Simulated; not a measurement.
## Telling isomers of BH6SSi+ apart by their spectra

These gas-phase data were calculated for one isomer of BH6SSi+ at PBE-D3(BJ)/def2-SVP (harmonic, unscaled wavenumbers; equilibrium rotational constants with average atomic masses):

| Item | Value |
| --- | --- |
| rotational constants | 13.25, 3.342, 2.812 GHz |
| all wavenumbers above 1500 cm⁻¹ | 2674, 2585, 2562, 2553, 2211, 2186 |

Candidates:

(1) `B[SH+][SiH3]`, a singlet
(2) `B[SiH2][SH2+]`, a singlet

Problem. Which structure fits?

Solution. Candidate (2). 2 modes lie between 2000 and 2380 cm⁻¹, one for each Si–H bond, while (1) has 3.

The same quantities for all candidates:

```
     rotational constants (GHz)         wavenumbers above 1500 cm⁻¹  E above the lowest, PBE-D3(BJ)/def2-SVP (kcal/mol)
(1)         14.92, 3.569, 3.082  2749, 2591, 2571, 2266, 2264, 2214                                                 0.0
(2)         13.25, 3.342, 2.812  2674, 2585, 2562, 2553, 2211, 2186                                                16.3
```

Harmonic stretches to hydrogen usually lie a few per cent above observed fundamentals. Each candidate is one conformer. Programs: an electronic-structure code.

Time and hardware: 4 timed runs behind this (inputs of 9 atoms) took 19 to 65 s of wall time each, on one thread of Arm Neoverse V1. Launch command: `dft run input.yaml --threads 1 --pin off --max-ram 2610MiB --events-out events.jsonl --progress --plain --runs-dir runs`. The hosts were shared, and the program was a development build.
